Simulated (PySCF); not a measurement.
Question: Write Cartesian coordinates for isobutyramide, `CC(C)C(N)=O` as optimised with GFN2-xTB.

Answer: 
```
atom  x, y, z in Å
C1    -0.7285   -1.2961    0.0924
C2    -0.0677    0.0565   -0.1898
C3    -1.1182    1.1305   -0.4515
C4     0.7697    0.4315    1.0295
N5     2.0197   -0.0939    1.0233
O6     0.3666    1.1081    1.9465
H7    -1.3772   -1.2154    0.9614
H8    -1.3284   -1.6042   -0.7610
H9     0.0170   -2.0645    0.2881
H10    0.5901   -0.0389   -1.0606
H11   -1.8040    0.8121   -1.2329
H12   -0.6445    2.0605   -0.7564
H13   -1.6788    1.3193    0.4604
H14    2.6179    0.0684    1.8164
H15    2.3619   -0.6659    0.2728
```

Orientation and origin are arbitrary. Atoms count from 1 in this order. Of the pairs four or more bonds apart, O6···H13 is among the closest relative to their van der Waals radii: 2.54 Å, 93 % of the sum of Bondi's values. N5 (amide nitrogen) is planar (angles 122.6°, 118.8° and 118.6°, sum 360.0°, 0.01 Å off the plane of its three neighbours).

Bonds between heavy atoms (Å): C1–C2 1.532, C2–C3 1.525, C2–C4 1.526, C4–N5 1.356, C4=O6 1.209.

The geometry is computed with GFN2-xTB (gas phase).

Point group: C1 (no symmetry element, even within 0.4 Å). No GFN2-xTB frequencies stand behind this structure, so it isn't proved a minimum. The numbers are those of one conformer (C1–C2–C4–N5 85°, C2–C4–N5–H -177° and 1°).

Cost: the B3LYP/pcJ-1 indirect spin-spin coupling run behind this (15 atoms in its input) needed 2 min of wall time on one thread of Intel Xeon at 2.5 GHz, with a peak memory of 1.1 GiB. The host was shared with other jobs.
